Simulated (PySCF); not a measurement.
C4H9P.
Atom-mapped SMILES: `[H]/[P:5]=[C:3](\[CH2:2][CH3:1])[CH3:4]` (hydrogens: H6, H7, H8 on C1; H9, H10 on C2; H11, H12, H13 on C4; H14 on P5)

The calculation used PySCF 2.14.0, PBE0-D3(BJ)/def2-SVP geometry optimisation, gas phase.

(1) List the bond lengths, angles and torsions at this level.

## Answers

(1) 
```csv
bond,length (Å),order
C1–C2,1.529,single
C2–C3,1.504,single
C3–C4,1.500,single
C3=P5,1.685,double
"C1–H6, C1–H7, C1–H8",1.100,single
"C2–H9, C2–H10",1.103,single
"C4–H11, C4–H12, C4–H13",1.102,single
P5–H14,1.437,single
```

Bonds in one row agree within 0.01 Å and their mean is given. Orders are formal, as drawn. A selection of angles:
```csv
angle,degrees
C2–C1–H6,110.6
H6–C1–H7,108.1
C1–C2–C3,113.4
C1–C2–H9,109.0
C3–C2–H9,108.5
C3–C2–H10,109.7
H9–C2–H10,106.8
C2–C3–C4,115.9
C2–C3–P5,125.7
C4–C3–P5,118.4
C3–C4–H11,110.3
C3–C4–H12,112.3
H11–C4–H12,108.4
C3–P5–H14,97.3
```

Dihedral angles: C1–C2–C3–C4 70° (synclinal). The mirror-image conformer, all signs reversed, is as good.

Of the pairs four or more bonds apart, H10···H14 is among the closest relative to their van der Waals radii: 2.26 Å, 94 % of the sum of Bondi's values. The C–C distances run from 1.500 Å (C3–C4, drawn single) to 1.529 Å (C1–C2, drawn single), a spread of 0.029 Å.

Point group: C1 (no symmetry element, even within 0.4 Å). No PBE0-D3(BJ)/def2-SVP frequencies stand behind this structure, so it isn't proved a minimum. One conformer, not necessarily the lowest.

Time and hardware: the PBE0-D3(BJ)/def2-SVP geometry optimisation behind this (14 atoms in its input) needed 47 s of wall time on one thread of Arm Neoverse N1, with a peak memory of 0.53 GiB. The host was shared with other jobs.
